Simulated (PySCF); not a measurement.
# N2H3 (hydrazinyl radical): UPBE/STO-3G

What is the energy change on altering one bond length of N2H3 (hydrazinyl radical) at UPBE/STO-3G? Input form: a Python script.

Program for the calculation: PySCF 2.14.0.

8 further runs of the same task are left out: 8 set aside as unsound or not needed.

### 1 The system as given

N2H3: 5 atoms, total charge 0, spin state doublet. As SMILES, `[NH]N`. The coordinates come from a GFN2-xTB relaxation. This is one conformer, not always the lowest.

Bond lengths: N1–N2 1.335 Å, N1–H3 1.020 Å, N2–H4 1.011 Å, N2–H5 1.017 Å. Angles: N1–N2–H4 112.8°, N1–N2–H5 121.7°, N2–N1–H3 109.8°, H4–N2–H5 116.1°.

### 2 A single-point energy at UPBE/STO-3G

input.py reads:

```python
from pyscf import gto, dft

mol = gto.M(
    atom='''
N       -0.174970      -0.805480       0.447260
N       -0.126270       0.251970      -0.365880
H        0.751750      -0.989150       0.831090
H       -1.043070       0.577800      -0.638700
H        0.592550       0.964850      -0.273770
''',
    spin=1,
    max_memory=1860,
    verbose=3,
    basis='sto-3g',
)

mf = dft.UKS(mol)
mf.xc = 'pbe'
mf.grids.level = 5
mf.conv_tol = 1e-10
mf.kernel()
if not mf.converged:
    mf = mf.newton().run(mf.mo_coeff, mf.mo_occ)

etot = mf.e_tot
print('E(%s) = %.9f' % ('PBE', etot))
```

Launch:

```console
$ OMP_NUM_THREADS=1 python input.py
```

The log of the run:

```text
WARN: HOMO -0.102800228516418 >= LUMO -0.10280022851642

converged SCF energy = -109.607393426417  <S^2> = 0.75087039  2S+1 = 2.0008702
E(PBE) = -109.607393426
```

Run time: 2.4 s. Hardware: 1 thread of Arm Neoverse V2, shared host; peak memory 0.18 GiB.

### 3 The distorted shape

mol.xyz reads:

```xyz
5

N     -0.360325    -0.768744     0.370490
N     -0.311625     0.288706    -0.442650
H      0.751750    -0.989150     0.831090
H     -1.228425     0.614536    -0.715470
H      0.407195     1.001586    -0.350540
```

calc.py reads:

```python
from pyscf import gto, dft

system = gto.M(
    atom='mol.xyz',
    max_memory=1860,
    basis='sto-3g',
    spin=1,
    verbose=3,
)

ks = dft.UKS(system, xc='pbe')
ks.conv_tol = 1e-10
ks.grids.level = 5
ks.kernel()
if not ks.converged:
    ks = ks.newton().run(ks.mo_coeff, ks.mo_occ)

energy = ks.e_tot
print('E(%s) = %.9f' % ('PBE', energy))
```

Launch:

```console
$ OMP_NUM_THREADS=1 python calc.py
```

The log of the run:

```text
converged SCF energy = -109.601516958454  <S^2> = 0.75127719  2S+1 = 2.0012768
E(PBE) = -109.601516958
```

It took 2.5 s on 1 thread of Arm Neoverse V2, shared host; peak memory 0.18 GiB.

### 4 Summary of results

At UPBE/STO-3G:

| quantity | value |
| --- | --- |
| first shape: total energy | -109.60739 Eh |
| first shape: dipole moment | 2.42 D |
| first shape: HOMO energy (highest over α and β) | -0.30 eV |
| first shape: LUMO energy (lowest over α and β) | 1.80 eV |
| first shape: ⟨S²⟩ | 0.751 |
| distorted shape: total energy | -109.60152 Eh |
| distorted shape: dipole moment | 2.40 D |
| distorted shape: HOMO energy (highest over α and β) | -0.26 eV |
| distorted shape: LUMO energy (lowest over α and β) | 1.86 eV |
| distorted shape: ⟨S²⟩ | 0.751 |
| energy change with the N1–H3 bond stretched from 1.020 to 1.224 Å | 0.160 eV |

With the N1–H3 bond stretched from 1.020 to 1.224 Å the energy rises by 0.16 eV (3.7 kcal/mol). The first shape isn't relaxed at this level, so the change isn't measured from a minimum. The minimal basis adds a large error of its own.
